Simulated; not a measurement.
Input file:

```yaml
crystal:
  periodic: [false, false, false]
  atoms:
    - {symbol: B, position_ang: [0.000000, 0.000000, 0.000000]}
    - {symbol: P, position_ang: [0.000000, 0.000000, 1.663000]}
basis:
  gaussian: {orbitals: cc-pVDZ}
total_charge: 1
magnetization: {spin_polarized: false, initial_magnetization: 4}
correlation: {method: bccd_t, electrons: valence, diis_vectors: 1}
output: {forces: true}
```

```sh
$ dft run in.yaml --threads 1 --pin off --events-out ev --progress --plain --max-ram 2393MiB
```

(1) One thing in this input was set wrong on purpose, beside settings that are merely unusual. What is the gravest fault, and what does the program do?

Answers

(1) Multiplicity of wrong parity. How the run ends: refused.
```
Error: a molecule whose nuclei and cores have a total charge of 20 cannot have a net charge of 1 together with 4 unpaired electrons
```

Cost: the BCCD(T)/cc-pVDZ run behind this (2 atoms in its input) lasted 0.03 s of wall time on one thread of Intel Xeon at 2.8 GHz. The host was shared, and the program was a development build.
